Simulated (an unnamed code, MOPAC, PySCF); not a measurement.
Dimer: NH3 (SMILES N) (first 4 atoms) with NH3 (SMILES N); geometry from B3LYP-D3(BJ)/def2-TZVP, rigid monomers moved along the line of their centres of mass till H2···N5 is 3.13 Å.
(charge 0, multiplicity 1):
```tsv
atom	x (Å)	y (Å)	z (Å)
N	-0.2029	-0.0362	0.2507
H	0.0198	0.1317	1.2308
H	0.6132	-0.4550	-0.1813
H	-0.3397	0.8660	-0.1911
N	-0.0676	0.0904	4.3609
H	-0.8901	-0.4998	4.3039
H	0.6321	-0.4111	4.8958
H	-0.3207	0.9176	4.8891
```

Interaction energies are E(AB) − E(A) − E(B) at the monomers' geometry in the complex; basis-set methods are counterpoise corrected. Rows marked so take none.

Frozen-core correlation. CBS: X⁻³ extrapolation of the correlation energy, Hartree–Fock from the larger set. Rows in 3-21G, 6-311+G**, 6-31G* carry no dispersion term and start afresh at each structure (6-31G* with six Cartesian d functions). MP2/6-31G* freezes PySCF's default core. The state reached by AM1, PM3 isn't checked.

Codes used: unnamed code (Gaussian orbitals); MOPAC for AM1, PM3 (differences of heats of formation); PySCF for 3-21G rows, 6-311+G** rows, 6-31G* rows, the dispersion terms. Values without a source in brackets are computed.

Other levels give for the interaction energy: PBE/def2-TZVPPD -1.65; B3LYP/def2-TZVPPD -1.35; B3LYP-D3(BJ)/def2-TZVPPD -1.66; wB97M-V/def2-TZVPPD -1.68; CCSD(T)/CBS(aug-cc-pVDZ, aug-cc-pVTZ) -1.70 kcal/mol.

Common cheap choices:

```tsv
level	interaction energy (kcal/mol)	less -1.70 (CCSD(T)/CBS(aug-cc-pVDZ, aug-cc-pVTZ))
AM1	-0.77	0.93
PM3	-0.38	1.32
BP86/6-31G* (no counterpoise)	-2.22	-0.52
B3LYP/3-21G (no counterpoise)	-3.06	-1.36
B3LYP/6-31G* (no counterpoise)	-2.42	-0.72
B3LYP/6-311+G** (no counterpoise)	-1.69	0.01
M06-2X/6-31G* (no counterpoise)	-2.45	-0.75
MP2/6-31G*	-1.80	-0.10
```

The unnamed code is a quantum-chemistry and plane-wave program.
